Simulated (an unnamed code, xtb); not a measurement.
Species: C$_{2}$H$_{3}$O, charge 0, multiplicity 2. It need not be the lowest isomer of its formula. SMILES: C[C]=O

Atoms: C1, C2, H3, H4, H5, O6. Bonds: C1-C2, C1-H3, C1-H4, C1-H5, C2-O6.

Optimised bond lengths (Å) and angles (degrees) at several levels: GFN1-xTB with xtb; HF/def2-TZVP with the unnamed code; SVWN5/def2-TZVP with the unnamed code; r2SCAN/def2-TZVP with the unnamed code; B3LYP-D3(BJ)/def2-TZVP with the unnamed code; PBE0/def2-TZVP with the unnamed code; MP2/def2-TZVP with the unnamed code.

```json
[
 {"coordinate": "C1-C2", "GFN1-xTB": "1.491", "HF/def2-TZVP": "1.509", "SVWN5/def2-TZVP": "1.478", "r2SCAN/def2-TZVP": "1.500", "B3LYP-D3(BJ)/def2-TZVP": "1.507", "PBE0/def2-TZVP": "1.497", "MP2/def2-TZVP": "1.507"},
 {"coordinate": "C1-H3", "GFN1-xTB": "1.092", "HF/def2-TZVP": "1.083", "SVWN5/def2-TZVP": "1.105", "r2SCAN/def2-TZVP": "1.094", "B3LYP-D3(BJ)/def2-TZVP": "1.093", "PBE0/def2-TZVP": "1.094", "MP2/def2-TZVP": "1.091"},
 {"coordinate": "C1-H4", "GFN1-xTB": "1.087", "HF/def2-TZVP": "1.082", "SVWN5/def2-TZVP": "1.102", "r2SCAN/def2-TZVP": "1.092", "B3LYP-D3(BJ)/def2-TZVP": "1.091", "PBE0/def2-TZVP": "1.092", "MP2/def2-TZVP": "1.090"},
 {"coordinate": "C2-O6", "GFN1-xTB": "1.185", "HF/def2-TZVP": "1.156", "SVWN5/def2-TZVP": "1.181", "r2SCAN/def2-TZVP": "1.181", "B3LYP-D3(BJ)/def2-TZVP": "1.178", "PBE0/def2-TZVP": "1.175", "MP2/def2-TZVP": "1.185"},
 {"coordinate": "C2-C1-H3", "GFN1-xTB": "111.0", "HF/def2-TZVP": "110.5", "SVWN5/def2-TZVP": "111.8", "r2SCAN/def2-TZVP": "111.4", "B3LYP-D3(BJ)/def2-TZVP": "111.2", "PBE0/def2-TZVP": "111.4", "MP2/def2-TZVP": "111.2"},
 {"coordinate": "C2-C1-H4", "GFN1-xTB": "108.3", "HF/def2-TZVP": "108.6", "SVWN5/def2-TZVP": "108.7", "r2SCAN/def2-TZVP": "108.6", "B3LYP-D3(BJ)/def2-TZVP": "108.6", "PBE0/def2-TZVP": "108.5", "MP2/def2-TZVP": "108.4"}
]
```
